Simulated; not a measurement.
A geometry relaxed with r2SCAN-D4/def2-SVP run with an electronic-structure code, charge 0, multiplicity 2:

```xyz
3

N     -0.0002     0.4395     0.0000
H     -0.7987    -0.2201     0.0000
H      0.7989    -0.2194     0.0000
```

Write the SMILES and the bond lengths and angles.

`[NH2]`
Bonds (Å): N1–H2 1.036, N1–H3 1.036. Angles (°): H2–N1–H3 100.9.
